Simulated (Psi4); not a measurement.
**C2H4Cl (SMILES C[CH]Cl): UHSE06/6-311+G(d,p)**

What is the vertical electron affinity of C2H4Cl at UHSE06/6-311+G**? 

Program for the calculation: Psi4 1.11.

### Step 1. The system as given

The species is C2H4Cl (7 atoms), meant as a doublet with charge 0. As SMILES, `C[CH]Cl`. The shape is that of a GFN2-xTB optimisation.

Bond lengths: C1–C2 1.475 Å, C2–Cl3 1.697 Å, C1–H4 1.088 Å, C1–H5 1.098 Å, C1–H6 1.089 Å, C2–H7 1.075 Å. Angles: C1–C2–Cl3 119.4°, C1–C2–H7 122.2°, Cl3–C2–H7 115.5°, C2–C1–H4 109.7°, C2–C1–H5 112.1°, C2–C1–H6 110.8°, H4–C1–H5 107.7°, H4–C1–H6 109.4°, H5–C1–H6 107.2°.

### Step 2. A single-point energy at UHSE06/6-311+G(d,p)

Input file input.inp:

```
memory 1600 MB

molecule system {
  0 2
  C
  C 1 r2
  Cl 2 r3 1 a3
  H 1 r4 2 a4 3 d4
  H 1 r5 4 a5 2 d5
  H 1 r6 4 a6 5 d6
  H 2 r7 1 a7 4 d7

  r2 = 1.475448
  r3 = 1.696986
  a3 = 119.44699
  r4 = 1.088062
  a4 = 109.66008
  d4 = -162.14966
  r5 = 1.097552
  a5 = 107.65584
  d5 = 122.16171
  r6 = 1.089142
  a6 = 109.36696
  d6 = 116.13116
  r7 = 1.074678
  a7 = 122.18214
  d7 = 37.81248
  symmetry c1
  no_reorient
  no_com
}

set basis 6-311+G**
set reference uks
set puream true
set e_convergence 1e-09
set d_convergence 1e-08
set scf_type pk
set dft_radial_points 99
set dft_spherical_points 590
set maxiter 200

E, wfn = energy("hse06", return_wfn=True)
oeprop(wfn, "WIBERG_LOWDIN_INDICES", "QUADRUPOLE", "MULLIKEN_CHARGES", title="HSE06")
```

The run is started by

```sh
$ psi4 -n 1 input.inp input.out
```

input.out:

```text
[...]
  Running in c1 symmetry.
[...]
  Nuclear repulsion =   95.703111471851898
[...]
  Multiplicity = 2
[...]
  Nalpha       = 17
  Nbeta        = 16
[...]
    Number of basis functions: 98
[...]
   @UKS iter   1:  -538.18417614700240    2.19672e-02   8.69873e-03 DIIS/ADIIS
[...]
   @UKS iter  13:  -538.56997921413972   -5.79803e-12   8.52520e-09 DIIS
[...]
   @S^2 Observed:                7.549024744E-01
[...]
    Orbital Energies [Eh]
    ---------------------
    Alpha Occupied:
       1A   -101.724766     2A    -10.269948     3A    -10.214991
       4A     -9.528757     5A     -7.262853     6A     -7.256025
       7A     -7.253740     8A     -0.894915     9A     -0.759313
      10A     -0.610762    11A     -0.479005    12A     -0.442280
      13A     -0.430579    14A     -0.385486    15A     -0.356847
      16A     -0.309936    17A     -0.199777
    Alpha Virtual:
      18A      0.003697    19A      0.017778    20A      0.028469
      21A      0.044593    22A      0.045483    23A      0.075802
      24A      0.082539    25A      0.085201    26A      0.098495
[...]
  @UKS Final Energy:  -538.56997921413972
   => Energetics <=
    Nuclear Repulsion Energy =             95.7031114718518978
    One-Electron Energy =                -929.9183559851319387
    Two-Electron Energy =                 326.6788826354701314
    DFT Exchange-Correlation Energy =     -31.0336173363298613
    Empirical Dispersion Energy =           0.0000000000000000
    VV10 Nonlocal Energy =                  0.0000000000000000
    Total Energy =                       -538.5699792141397211
[...]
 Multipole Moments:
 ------------------------------------------------------------------------------------
     Multipole            Electronic (a.u.)      Nuclear  (a.u.)        Total (a.u.)
 ------------------------------------------------------------------------------------
 L = 1.  Multiply by 2.5417464519 to convert [e a0] to [Debye]
 Dipole X            :          0.1757017           -0.2859923           -0.1102906
 Dipole Y            :         -4.0093396            4.4452051            0.4358656
 Dipole Z            :          5.3421675           -5.7575575           -0.4153900
 Magnitude           :                                                    0.6121206
 L = 2.  Multiply by 1.3450342976 to convert [e a0^2] to [Debye ang]
 Quadrupole XX       :        -25.7706213            5.8455102          -19.9251111
 Quadrupole XY       :          1.4188496           -1.8392362           -0.4203866
[...]
  Mulliken Charges: (a.u.)
   Center  Symbol    Alpha    Beta     Spin     Total
       1     C     3.29771  3.38234 -0.08463 -0.68005
       2     C     3.59717  2.62395  0.97322 -0.22112
       3    CL     8.45384  8.38392  0.06992  0.16224
       4     H     0.41832  0.40964  0.00868  0.17204
       5     H     0.44220  0.37734  0.06486  0.18046
       6     H     0.41837  0.40129  0.01708  0.18035
       7     H     0.37239  0.42153 -0.04914  0.20608
   Total alpha = 17.00000, Total beta = 16.00000, Total charge = -0.00000
  Wiberg Bond Indices using Orthogonal Lowdin Orbitals:
[...]
```

Wall time 67 s (1 thread of Intel Xeon at 2.60GHz (Ice Lake), shared host); peak memory 0.81 GiB.

### Step 3. The singlet anion: energy and forces at HSE06/6-311+G(d,p)

Input file calc.in:

```
memory 1600 mb

molecule geom {
  -1 1
  C
  C 1 1.475448
  Cl 2 1.696986 1 119.44699
  H 1 1.088062 2 109.66008 3 -162.14966
  H 1 1.097552 4 107.65584 2 122.16171
  H 1 1.089142 4 109.36696 5 116.13116
  H 2 1.074678 1 122.18214 4 37.81248
  symmetry c1
  no_reorient
  no_com
}

set globals {
  puream               true
  e_convergence        1e-09
  d_convergence        1e-08
  scf_type             pk
  dft_radial_points    99
  dft_spherical_points 590
}

result, w = gradient("hse06/6-311+G**", return_wfn=True)
oeprop(w, "DIPOLE", "QUADRUPOLE", "WIBERG_LOWDIN_INDICES")
print_variables()
```

The run is started by

```sh
$ psi4 -n 1 calc.in calc.out
```

calc.out, shortened:

```text
[...]
  Running in c1 symmetry.
[...]
  Nuclear repulsion =   95.703111471851898
[...]
  Multiplicity = 1
[...]
  Nalpha       = 17
  Nbeta        = 17
[...]
    Number of basis functions: 98
[...]
   @RKS iter   1:  -537.97142366248613    2.34720e-01   1.05549e-02 DIIS/ADIIS
[...]
   @RKS iter  12:  -538.55386534411605   -1.42109e-11   7.09280e-09 DIIS
[...]
  @RKS Final Energy:  -538.55386534411605
   => Energetics <=
    Nuclear Repulsion Energy =             95.7031114718518978
    One-Electron Energy =                -937.5294552235177434
    Two-Electron Energy =                 334.4963799846720462
    DFT Exchange-Correlation Energy =     -31.2239015771222910
    Empirical Dispersion Energy =           0.0000000000000000
    VV10 Nonlocal Energy =                  0.0000000000000000
    Total Energy =                       -538.5538653441160477
[...]
  -Total Gradient:
     Atom            X                  Y                   Z
    ------   -----------------  -----------------  -----------------
       1        0.007599681616     0.004689744394    -0.018322792288
       2       -0.026425307507    -0.043263555081     0.009957790996
       3        0.006722799499     0.036682698919    -0.016686499107
       4       -0.002137717977    -0.004420078858     0.003825351110
       5        0.012675179471     0.004945280507     0.017748957059
       6       -0.005732789647     0.002786002486     0.006938770090
       7        0.007296013904    -0.001424801886    -0.003460199174
[...]
 Multipole Moments:
 ------------------------------------------------------------------------------------
     Multipole            Electronic (a.u.)      Nuclear  (a.u.)        Total (a.u.)
 ------------------------------------------------------------------------------------
 L = 1.  Multiply by 2.5417464519 to convert [e a0] to [Debye]
 Dipole X            :          0.1014957           -0.2859923           -0.1844966
 Dipole Y            :         -5.0463704            4.4452051           -0.6011653
 Dipole Z            :          5.7272418           -5.7575575           -0.0303157
 Magnitude           :                                                    0.6295695
 L = 2.  Multiply by 1.3450342976 to convert [e a0^2] to [Debye ang]
 Quadrupole XX       :        -32.3930013            5.8455102          -26.5474911
 Quadrupole XY       :          0.2468371           -1.8392362           -1.5923990
[...]
```

Wall time 57 s (1 thread of Intel Xeon at 2.60GHz (Ice Lake), shared host); peak memory 0.8 GiB.

### Step 4. Summary of results

Level: UHSE06/6-311+G**.

| quantity | value |
| --- | --- |
| doublet C2H4Cl: total energy | -538.56998 Eh |
| doublet C2H4Cl: dipole moment | 1.56 D |
| doublet C2H4Cl: HOMO energy (highest over α and β) | -5.44 eV |
| doublet C2H4Cl: LUMO energy (lowest over α and β) | -1.80 eV |
| doublet C2H4Cl: ⟨S²⟩ | 0.755 |
| singlet anion: total energy | -538.55387 Eh |
| singlet anion: HOMO energy | 2.60 eV |
| singlet anion: LUMO energy | 3.98 eV |
| singlet anion: HOMO–LUMO gap (to an unbound level, set by the basis) | 1.38 eV |
| singlet anion: largest force on an atom | 2.657 eV/Å |
| vertical electron affinity (to the singlet anion) | -0.438 eV |

The anion lies 0.44 eV (10.1 kcal/mol) above the neutral: the electron isn't bound at this level, and such a value depends on the basis. The HOMO (singlet anion) lies at positive energy, 2.60 eV; only total energies tell whether the electron is bound.
